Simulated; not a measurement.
Species: C$_{2}$H$_{10}$OSi$_{2}$, net charge 0, singlet state. 
Structure (B3LYP-D3(BJ)/def2-TZVP minimum search):
```xyz
15

C     -2.8552    -0.5283     0.1947
O     -1.5280    -0.2602    -0.2076
C     -0.9465     0.8367     0.4815
Si     0.8227     1.0522    -0.1695
Si     1.9148    -1.0201    -0.1185
H     -2.9038    -0.7720     1.2635
H     -3.5093     0.3312     0.0019
H     -3.2047    -1.3820    -0.3842
H     -1.5372     1.7516     0.3285
H     -0.9260     0.6484     1.5653
H      1.5174     2.0355     0.7019
H      0.7945     1.5964    -1.5497
H      1.7391    -1.6422     1.2180
H      3.3692    -0.8486    -0.3627
H      1.3703    -1.9357    -1.1476
```


Quantity: enthalpy of formation at 298 K (from the atomisation energy, B3LYP-D3(BJ)/def2-TZVP harmonic zero-point and thermal terms from the program, and the atoms' enthalpies of formation in the G2/97 table, which holds older values for B and Si; no spin-orbit terms, and no core term in the frozen-core levels), in kcal/mol. Correlated levels leave the core frozen unless marked. UHF or UKS for open shells. Spin-orbit coupling is left out. No relativistic terms. The coupled-cluster limit lacks core correlation, which all-electron functionals hold. CBS marks a two-point X^-3 extrapolation of the correlation energy; Hartree-Fock from the larger set.

```
level                           program  enthalpy of formation at 298 K (kcal/mol)
-----------------------  --------------  -----------------------------------------
SVWN5/def2-TZVPD                unnamed                                     -177.7
BLYP-D3(BJ)/def2-TZVPD  unnamed + dftd3                                      -15.5
revPBE-D4/def2-TZVPD    unnamed + dftd4                                       -8.1
B2GP-PLYP-D4/def2-TZVPD  unnamed + dftd4                                       -4.5
```

Q: Predict the CCSD(T)/CBS(cc-pV(T+d)Z,cc-pV(Q+d)Z) result.

A: -25.2 kcal/mol, so B2GP-PLYP-D4/def2-TZVPD differs from it by 20.7 kcal/mol.
